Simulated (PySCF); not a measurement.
An unknown is described by computed data only.

Formula: C5H9Cl.

| Property | Result |
| --- | --- |
| NMR, other nuclei | isotropic shieldings of nuclei other than C and H, by class: 862 (1 Cl) ppm [GIAO HF/pcSseg-2] |
| 1H NMR | chemical shifts (computed TMS as zero) by class: 4.01 (1 H), 1.86 (2 H), 1.85 (2 H), 1.55 (2 H), 1.44 (2 H) ppm [GIAO HF/pcSseg-2] |
| Rotational structure | rotational constants A, B, C: 4.557, 2.306, 2.094 GHz [PBE0-D3(BJ)/def2-SVP] |
| Valence photoelectron | vertical ionisation energy: 10.30 eV [ΔSCF B3LYP/def2-SVPD] |
| UV, first state | lowest singlet excitation: 7.13 eV (174 nm, f = 0.003) [TDDFT B3LYP/def2-SVPD] |
| Dipole | 2.23 D [B3LYP/def2-SVPD] |
| 13C NMR | chemical shifts (computed TMS as zero) by class: 63.7 (1 C), 36.2 (2 C), 20.5 (2 C) ppm [GIAO HF/pcSseg-2] |
| Triplet | lowest triplet excitation (Tamm–Dancoff): 6.48 eV [TDA B3LYP/def2-SVPD] |
| UV, strongest line | among the 10 lowest singlet transitions: S6 at 8.15 eV (152 nm, f = 0.022) [TDDFT B3LYP/def2-SVPD] |

Gas-phase values; electronic properties from PySCF, density fitting. Levels stand in brackets. Isolated species at its PBE0-D3(BJ)/def2-SVP geometry (one conformer only). Each NMR value is the plain mean over a class of atoms that symmetry, rotation or inversion makes alike.

Question: Propose a structure and show how it fits.

Answer: Numbering: `[Cl:1][CH:2]1[CH2:3][CH2:4][CH2:5][CH2:6]1`. Its formula, C5H9Cl, gives 1 degree of unsaturation: 1 ring and 0 π bonds in the structure found. 5 carbons fall into 3 classes; from least to most shielded: sp3 C–Cl carbon [C2] (63.7 ppm), ring CH2 carbon [C3/C6] (36.2 ppm, 2 C), ring CH2 carbon [C4/C5] (20.5 ppm, 2 C). Hydrogen classes from least to most shielded: 1 H on an sp3 C–Cl carbon, C2 (4.01 ppm), 2 H on 2 ring CH2 carbons, C4/C5 (1.86 ppm), 2 H on 2 ring CH2 carbons, C3/C6 (1.85 ppm), 2 H on 2 ring CH2 carbons, C4/C5 (1.55 ppm), 2 H on 2 ring CH2 carbons, C3/C6 (1.44 ppm). The other shieldings belong to: 862 ppm, alkyl chlorine [Cl1]. The first electron is taken from the HOMO, whose largest Löwdin shares are 0.71 on the alkyl chlorine, 0.09 on the sp3 C–Cl carbon and 0.06 on each of 2 atoms of one kind (ring CH2 carbon). The optimised geometry has point group Cs and is an asymmetric top. Structure: chlorocyclopentane (`C1C(CCC1)Cl`). Computed isomers that give other values at the same levels: `CC(C)/C=C/Cl` (rotational constant A: 7.213 GHz; this holds for the one conformer computed); `C=C[C@@H](C)CCl` (rotational constant A: 5.795 GHz; this holds for the one conformer computed). The assignments are read from this structure; whether some other isomer fits the data as well wasn't checked.

Wall times with 15 atoms in the input: HF/pcSseg-2 NMR shielding, 36 s; PBE0-D3(BJ)/def2-SVP geometry optimisation (3 runs), 33 to 56 s each; TDDFT B3LYP/def2-SVPD, 2.3 min. They ran on one thread of Arm Neoverse V1 (where recorded). The times give a sense of scale, and aren't a controlled comparison. Some hosts were shared, so the times are rough.
